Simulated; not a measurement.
Input file:

```yaml
crystal:
  periodic: [false, false, false]
  atoms:
    - {symbol: B, position_ang: [0.000000, 0.060948, 0.814354]}
    - {symbol: C, position_ang: [0.000000, -0.144429, -0.553265]}
    - {symbol: H, position_ang: [0.000000, 1.067310, -2.141879]}
basis:
  gaussian: {orbitals: STO-3G, point_charges: [{charge: -1.00, position_ang: [4.146, 0.686, 0.886]}]}
magnetization: {spin_polarized: true, initial_magnetization: 0}
hamiltonian: {xc: {name: B3LYP}}
correlation: {method: ccsdtq, electrons: outside_noble_gas}
accuracy: high
frozen_core: true
output: {forces: true}
```

```sh
$ dft run in.yaml --threads 1 --pin off --events-out ev --progress --plain --max-ram 2393MiB
```

(1) One thing in this input was set wrong on purpose, beside settings that are merely unusual. What is the gravest fault, and what does the program do?

Answers

(1) Unknown input key. How the run ends: refused.
```
Error: YAML parse error: error: line 13 column 1: unknown field `frozen_core`, expected one of crystal, accuracy, basis, kpoints, hamiltonian, magnetization, projection, total_charge, correlation, batch, efield, external_charges, scf, relax, neb, saddle, md, ramp, phonons, dielectric, real_time, elastic, magnetic_configurations, gw, evaluate, workflow, output, checkpoint, execution
  --> <input>:13:1
   |
11 | correlation: {method: ccsdtq, electrons: outside_noble_gas}
12 | accuracy: high
13 | frozen_core: true
   | ^ unknown field `frozen_core`, expected one of crystal, accuracy, basis, kpoints, hamiltonian, magnetization, projection, total_charge, correlation, batch, efield, external_charges, scf, relax, neb, saddle, md, ramp, phonons, dielectric, real_time, elastic, magnetic_configurations, gw, evaluate, workflow, output, checkpoint, execution
14 | output: {forces: true}
   |
```

Cost: the CCSDTQ/STO-3G run behind this (3 atoms in its input) lasted 0.03 s of wall time on one thread of Intel Xeon 6975P-C. The host was shared with other jobs. The program was a development build.
